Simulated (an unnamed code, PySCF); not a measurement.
This PySCF input computes a CCSD(T)/cc-pVDZ energy:

```python
from pyscf import gto, scf, mp, cc as ccmod

mol = gto.M(
    atom='''
    C    -0.05316392   -0.04635286   -0.58158914
    O    -0.06242287    0.00239196    0.58918395
    H     0.81836650    0.25898153   -1.22393672
    ''',
    basis='cc-pvdz',
    charge=0,
    spin=1,
    verbose=4,
)

mf = scf.UHF(mol)
mf.conv_tol = 1e-10
mf.max_cycle = 100
mf.kernel()
mo, _, stable, _ = mf.stability(return_status=True)
if not stable:
    mf.kernel(mf.make_rdm1(mo, mf.mo_occ))
mp2 = mp.MP2(mf, frozen=2).run()
cc = ccmod.CCSD(mf, frozen=2)
cc.max_cycle = 100
cc.kernel()
et = cc.ccsd_t()
print(f'E(CCSD(T)) = {cc.e_tot + et:.9f}')
```

Problem. Write an input for the same energy in the unnamed code and say what it gives.

Solution. 
Unnamed-code input:
```yaml
crystal:
  periodic: [false, false, false]
  atoms:
    - {symbol: C, position_ang: [-0.05316392, -0.04635286, -0.58158914]}
    - {symbol: O, position_ang: [-0.06242287, 0.00239196, 0.58918395]}
    - {symbol: H, position_ang: [0.81836650, 0.25898153, -1.22393672]}
basis:
  gaussian:
    orbitals: cc-pVDZ
magnetization: {spin_polarized: true, initial_magnetization: 1}
correlation: {method: ccsd_t, electrons: outside_noble_gas}
```
It gives -113.57564 Eh, and PySCF -113.57564 Eh, a difference of 0.00 mEh.

It need not be the lowest isomer of its formula.
